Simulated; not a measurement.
Geometry (Å), basis cc-pVTZ-DK:
```xyz
3

N     -1.17991    -0.14325    -0.00490
N     -0.09167     0.33877     0.01039
O      1.11264    -0.17108    -0.00481
```

Output of a run of the program:

```
WARN dft: RAYON_NUM_THREADS=1 ignored (pool sized by the plan → 1); use --threads N
Functional definition: HF
integrals: 0.13 GiB planned
555 factors; integrals over basis functions are off by at most 8.0e-4 eV
mean field: 0.16 GiB planned
mean field evaluation 1: about -4998.5609 eV, gradient 2.9e1 eV
mean field evaluation 2: about -4998.5718 eV, gradient 2.9e1 eV
mean field evaluation 4: about -5001.9658 eV, gradient 3.5e0 eV
mean field evaluation 8: about -5002.1532 eV, gradient 6.3e-1 eV
mean field evaluation 16: about -5002.2204 eV, gradient 2.2e-1 eV
mean field evaluation 32: about -5002.1945 eV, gradient 3.5e-1 eV
mean field evaluation 64: about -5002.2225 eV, gradient 3.3e-6 eV
mean field evaluation 96: about -4999.6924 eV, gradient 5.8e-3 eV
mean field evaluation 128: about -4992.7834 eV, gradient 2.9e1 eV
mean field evaluation 160: about -4999.7551 eV, gradient 7.3e-4 eV
mean field evaluation 192: about -4999.5270 eV, gradient 1.8e-2 eV
mean field evaluation 224: about -4998.9249 eV, gradient 5.9e-4 eV
mean field -5002.22250917 eV, -183.8282865837 hartree, gradient 3.3e-6 eV, S^2 0.845405; 7 other end points of the search recorded, 0 dependent functions left out
determinant -5002.22250917 eV, -183.8282865837 hartree, with singles and doubles -5019.20850923 eV, -184.4525105724 hartree
determinant -4999.75513211 eV, -183.7376121492 hartree, with singles and doubles -5016.37473494 eV, -184.3483712881 hartree
determinant -4999.69239602 eV, -183.7353066404 hartree, with singles and doubles -5015.94497112 eV, -184.3325777591 hartree
determinant -4999.52701475 eV, -183.7292289911 hartree, with singles and doubles -5016.57650079 eV, -184.3557860463 hartree
determinant -4998.92494102 eV, -183.7071031895 hartree, with singles and doubles -5015.99600402 eV, -184.3344531836 hartree
3 core orbitals not correlated
reference -5002.22250917 eV, -183.8282865837 hartree; 9, 8 occupied and 78, 79 virtual orbitals, 555 factors
second order -16.72140772 eV of doubles, -0.00000000 eV of singles
coupled cluster: 0.42 GiB planned
cycle   1  -16.88823420 eV  change    -1.5e0 eV  update   2.2e-2
cycle   2  -16.94341234 eV  change   -5.5e-2 eV  update   7.7e-3
cycle   3  -16.93762949 eV  change    5.8e-3 eV  update   5.0e-3
cycle   4  -16.94717414 eV  change   -9.5e-3 eV  update   3.7e-3
cycle   5  -16.95395541 eV  change   -6.8e-3 eV  update   2.1e-3
cycle   6  -16.95654481 eV  change   -2.6e-3 eV  update   9.5e-4
cycle   7  -16.95759125 eV  change   -1.0e-3 eV  update   4.1e-4
cycle   8  -16.95775666 eV  change   -1.7e-4 eV  update   2.1e-4
cycle   9  -16.95768294 eV  change    7.4e-5 eV  update   1.3e-4
cycle  10  -16.95752275 eV  change    1.6e-4 eV  update   5.2e-5
cycle  11  -16.95753763 eV  change   -1.5e-5 eV  update   2.9e-5
cycle  12  -16.95751125 eV  change    2.6e-5 eV  update   1.1e-5
cycle  13  -16.95751807 eV  change   -6.8e-6 eV  update   5.0e-6
coupled cluster: 0.42 GiB planned
perturbative correction -0.86720653 eV, -0.0318692521 hartree
Total energy: -5020.04723376 eV, -184.4833331306 hartree
Relativity: scalar
```

Q: Write an input that produces this run.

A: One answer among several that fit: 
Input:
```yaml
crystal:
  periodic: [false, false, false]
  atoms:
    - {symbol: N, position_ang: [-1.17990933, -0.14325443, -0.00489813]}
    - {symbol: N, position_ang: [-0.09167394, 0.33877156, 0.01039406]}
    - {symbol: O, position_ang: [1.11263537, -0.17107749, -0.00480894]}
basis:
  gaussian:
    orbitals: cc-pVTZ-DK
total_charge: -1
magnetization: {spin_polarized: true, initial_magnetization: 1}
correlation: {method: ccsd_t, electrons: outside_noble_gas}
```
